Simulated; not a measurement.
Coupled-cluster diagnostics for the cluster C5H5⁻.

Geometry of the singlet (PBE-D4/def2-SVPD):

```csv
atom,x (Å),y (Å),z (Å)
C1,0.519,1.058,-0.137
C2,0.418,-1.512,0.199
C3,-0.790,-0.565,0.144
C4,0.485,-0.120,0.846
C5,-0.623,0.660,-0.764
H6,1.302,1.797,-0.394
H7,0.579,0.021,1.939
H8,-1.742,-0.790,0.662
H9,0.955,-1.506,-0.781
H10,-1.104,0.959,-1.715
```

Correlated methods freeze 5 core orbitals. Another isomer (singlet) lies 4.25 eV lower at PBE0-D4/def2-TZVPD; other spin states weren't run for this one.

Question: Estimate the CCSD(T) correlation energy, the shares of MP2 and (T), T1 and the reference's ⟨S²⟩ for: charge -1, singlet, own geometry in def2-TZVPD; and the rough time on 4 threads of Intel Xeon on a shared host.

Answer: 
```csv
state,basis,correlation (eV),MP2 share (%),(T) share (%),T1,⟨S²⟩ (pure),wall time,remarks
"charge -1, singlet, own geometry",def2-TZVPD,-24.313,92.4,5.2,0.014,0.00 (0.00),6.1 min,restricted SCF unstable
```
Customary marks for T1 are 0.02 (closed shells), 0.045 (open shells) and about 0.05 (3d metals). T1 stays under 0.02 throughout.
